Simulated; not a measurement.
## A small benchmark: atomisation enthalpy at 298 K

8 molecules with nitrogen; the atomisation enthalpy at 298 K in kJ/mol, computed less measured. Shapes, held fixed at every level: PBE0-D4/def2-TZVP. Flexible molecules stand in one conformer, not always the lowest. Thermal terms are harmonic and unscaled (PBE0-D4/def2-TZVP); the spin-orbit lowering of the free atoms is taken from their spectra. Programs: an electronic-structure code. Measured values: Active Thermochemical Tables, CRC Handbook of Chemistry and Physics, NIST-JANAF tables.

Levels: A = MP2/def2-SVP; B = CCSD(T)/def2-TZVPP; C = CCSD/def2-TZVPP.

```
                   molecule  from tabulated heats     A     B     C
     HCN (hydrogen cyanide)                  1278   -41   -50   -85
          NOF (SMILES O=NF)                   867   -37   -38   -99
   C2H4N2S2 (dithiooxamide)                  3722  -211  -168  -277
      C3H7N (SMILES NC1CC1)                  4072  -167  -113  -172
      C4H7N (butyronitrile)                  4832  -150  -131  -207
     C3H9N (isopropylamine)                  4669  -215  -116  -173
 C5H7N (SMILES Cc1ccc[nH]1)                  5509  -140  -163  -264
C4H9NO (SMILES CC(C)C(N)=O)                  5834  -207  -161  -254
```

Problem. Sum up the errors.

Solution. 
| level | kind | mean error | mean absolute error | worst case |
| --- | --- | --- | --- | --- |
| MP2/def2-SVP | perturbation theory | -146.0 | 146.0 | C3H9N |
| CCSD(T)/def2-TZVPP | coupled cluster or CI | -117.5 | 117.5 | C2H4N2S2 |
| CCSD/def2-TZVPP | coupled cluster or CI | -191.4 | 191.4 | C2H4N2S2 |

On this set CCSD(T)/def2-TZVPP has the smallest mean absolute error and CCSD/def2-TZVPP the largest. MP2/def2-SVP is too low in 8 of 8; CCSD(T)/def2-TZVPP is too low in 8 of 8; CCSD/def2-TZVPP is too low in 8 of 8. Heats of the atoms come from ATcT where it has them. The levels differ in basis as well as in method. The tabulated value of NOF is in doubt (older tables, estimates, or at odds with other calculations) and kept here. Over the 7 molecules whose values aren't doubted the mean absolute errors are A 161.6; B 128.9; C 204.6. Correlated wave functions converge slowly with the basis. CCSD also lacks the triples, which bind further. The set is small.

Wall times with 3 to 15 atoms in the input: CCSD(T)/def2-SVP single point (8 runs), 0.25 to 8 s each on 2 to 4 threads, plus one NVIDIA H100 GPU for one of the runs; CCSD(T)/def2-TZVPP single point (8 runs), 0.6 s to 4.2 min each on 2 to 4 threads, plus one NVIDIA H100 GPU for one of the runs; PBE0-D4/def2-TZVP vibrational analysis (8 runs), 3.6 s to 3.1 min each on 2 to 4 threads, plus one NVIDIA H100 GPU for one of the runs. They ran on 2 to 4 threads of various AMD EPYC, Arm Neoverse and Intel Xeon processors (where recorded), plus one NVIDIA H100 GPU for 3 of the runs. The times give a sense of scale, and aren't a controlled comparison. Some hosts and some GPUs were shared with other jobs. The program was a development build.
